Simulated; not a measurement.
Molecular dynamics of F2H2Si

input.yaml

```yaml
crystal:
  periodic: [false, false, false]
  atoms:
    - { symbol: Si, position_ang: [-0.011603, 0.02063, 0.017116] }
    - { symbol: H, position_ang: [0.024761, -0.042658, 1.510667] }
    - { symbol: F, position_ang: [1.500923, -0.002318, -0.531472] }
    - { symbol: H, position_ang: [-0.703396, 1.219007, -0.549742] }
    - { symbol: F, position_ang: [-0.747886, -1.300662, -0.531769] }
basis:
  gaussian: { orbitals: def2-SVP }
hamiltonian:
  xc: lda
md:
  timestep: 0.5
  n_steps: 150
  ensemble: nve
  temperature: 500.0
  initial_velocities: maxwell_boltzmann
  seed: 791809
```

Run as:

```bash
$ dft run input.yaml --threads 1 --pin off --max-ram 2048MiB --backend cpu --events-out ev --progress --plain --runs-dir out
```

It starts from a relaxed structure.

Output, in part (one step line in 6, the closing report, with atoms numbered from 0):

```
md step     0: t =     0.00 fs  T =   500.0 K  F+E_penalty+E_count = -13273.28103863 eV  E_kin = 0.193890 eV  conserved = -13273.08714863 eV  (21 SCF iters)
md step     6: t =     3.00 fs  T =   395.0 K  F+E_penalty+E_count = -13273.24021910 eV  E_kin = 0.153169 eV  conserved = -13273.08705028 eV  (26 SCF iters)
md step    12: t =     6.00 fs  T =   198.1 K  F+E_penalty+E_count = -13273.16377559 eV  E_kin = 0.076826 eV  conserved = -13273.08694913 eV  (27 SCF iters)
md step    18: t =     9.00 fs  T =    60.7 K  F+E_penalty+E_count = -13273.11043330 eV  E_kin = 0.023552 eV  conserved = -13273.08688177 eV  (27 SCF iters)
md step    24: t =    12.00 fs  T =    76.3 K  F+E_penalty+E_count = -13273.11647686 eV  E_kin = 0.029591 eV  conserved = -13273.08688619 eV  (20 SCF iters)
md step    30: t =    15.00 fs  T =   227.1 K  F+E_penalty+E_count = -13273.17510009 eV  E_kin = 0.088081 eV  conserved = -13273.08701905 eV  (26 SCF iters)
md step    36: t =    18.00 fs  T =   349.4 K  F+E_penalty+E_count = -13273.22254219 eV  E_kin = 0.135483 eV  conserved = -13273.08705894 eV  (26 SCF iters)
md step    42: t =    21.00 fs  T =   373.1 K  F+E_penalty+E_count = -13273.23174057 eV  E_kin = 0.144686 eV  conserved = -13273.08705441 eV  (27 SCF iters)
md step    48: t =    24.00 fs  T =   309.0 K  F+E_penalty+E_count = -13273.20682409 eV  E_kin = 0.119808 eV  conserved = -13273.08701617 eV  (27 SCF iters)
md step    54: t =    27.00 fs  T =   212.8 K  F+E_penalty+E_count = -13273.16947423 eV  E_kin = 0.082528 eV  conserved = -13273.08694603 eV  (27 SCF iters)
md step    60: t =    30.00 fs  T =   169.9 K  F+E_penalty+E_count = -13273.15280728 eV  E_kin = 0.065867 eV  conserved = -13273.08694065 eV  (27 SCF iters)
md step    66: t =    33.00 fs  T =   194.2 K  F+E_penalty+E_count = -13273.16226267 eV  E_kin = 0.075307 eV  conserved = -13273.08695533 eV  (27 SCF iters)
md step    72: t =    36.00 fs  T =   253.5 K  F+E_penalty+E_count = -13273.18531509 eV  E_kin = 0.098289 eV  conserved = -13273.08702649 eV  (26 SCF iters)
md step    78: t =    39.00 fs  T =   267.7 K  F+E_penalty+E_count = -13273.19083175 eV  E_kin = 0.103805 eV  conserved = -13273.08702709 eV  (26 SCF iters)
md step    84: t =    42.00 fs  T =   233.9 K  F+E_penalty+E_count = -13273.17768424 eV  E_kin = 0.090708 eV  conserved = -13273.08697625 eV  (27 SCF iters)
md step    90: t =    45.00 fs  T =   217.0 K  F+E_penalty+E_count = -13273.17107824 eV  E_kin = 0.084133 eV  conserved = -13273.08694519 eV  (27 SCF iters)
md step    96: t =    48.00 fs  T =   263.3 K  F+E_penalty+E_count = -13273.18905880 eV  E_kin = 0.102115 eV  conserved = -13273.08694350 eV  (27 SCF iters)
md step   102: t =    51.00 fs  T =   358.4 K  F+E_penalty+E_count = -13273.22603521 eV  E_kin = 0.138974 eV  conserved = -13273.08706162 eV  (26 SCF iters)
md step   108: t =    54.00 fs  T =   369.2 K  F+E_penalty+E_count = -13273.23022199 eV  E_kin = 0.143149 eV  conserved = -13273.08707283 eV  (26 SCF iters)
md step   114: t =    57.00 fs  T =   275.2 K  F+E_penalty+E_count = -13273.19372085 eV  E_kin = 0.106711 eV  conserved = -13273.08700968 eV  (27 SCF iters)
md step   120: t =    60.00 fs  T =   154.4 K  F+E_penalty+E_count = -13273.14685191 eV  E_kin = 0.059881 eV  conserved = -13273.08697051 eV  (27 SCF iters)
md step   126: t =    63.00 fs  T =    79.3 K  F+E_penalty+E_count = -13273.11761293 eV  E_kin = 0.030743 eV  conserved = -13273.08687010 eV  (27 SCF iters)
md step   132: t =    66.00 fs  T =   158.9 K  F+E_penalty+E_count = -13273.14855641 eV  E_kin = 0.061610 eV  conserved = -13273.08694648 eV  (27 SCF iters)
md step   138: t =    69.00 fs  T =   310.0 K  F+E_penalty+E_count = -13273.20723996 eV  E_kin = 0.120203 eV  conserved = -13273.08703735 eV  (22 SCF iters)
md step   144: t =    72.00 fs  T =   407.7 K  F+E_penalty+E_count = -13273.24516732 eV  E_kin = 0.158109 eV  conserved = -13273.08705846 eV  (27 SCF iters)
md step   150: t =    75.00 fs  T =   406.3 K  F+E_penalty+E_count = -13273.24467129 eV  E_kin = 0.157572 eV  conserved = -13273.08709975 eV  (22 SCF iters)
Total energy: -13273.24469521 eV, -487.7827456204 hartree
Atom 0 at    -0.017454     0.029984     0.024208 Å, force     0.021980     0.207523     0.481313 eV/Å
Atom 1 at    -0.036700     0.010550     1.532172 Å, force     0.102689    -0.168766    -0.200638 eV/Å
Atom 2 at     1.477587    -0.023466    -0.544129 Å, force     0.376497     0.030423     0.012932 eV/Å
Atom 3 at    -0.628162     1.295852    -0.468486 Å, force    -0.212494    -0.047607    -0.242686 eV/Å
Atom 4 at    -0.716632    -1.300242    -0.535048 Å, force    -0.288671    -0.021573    -0.050922 eV/Å
Dipole moment:    -0.136231     0.206008     0.165377 e Å
```

All steps were run. The conserved energy stayed within 0.058 meV per atom of its start (net change 0.0098 meV per atom), so the integration is sound. Over the second half the temperature averaged 0.53 of the 500 K drawn at the start: a run that starts near a minimum puts about half its kinetic energy into the potential. A run of 0.075 ps of so small a system gives no equilibrium averages.

The same pairs are bonded in the first frame and the last. Pairs count as bonded within 1.25 times the sum of covalent radii (0.12 Å more for H–H).

Last frame:

```xyz
5
Properties=species:S:1:pos:R:3
Si -0.018 0.030 0.024
H -0.037 0.011 1.532
F 1.478 -0.024 -0.544
H -0.628 1.296 -0.469
F -0.717 -1.300 -0.535
```

The run took 94 s on 1 thread of Arm Neoverse V1 (shared host), peak memory 0.088 GiB.
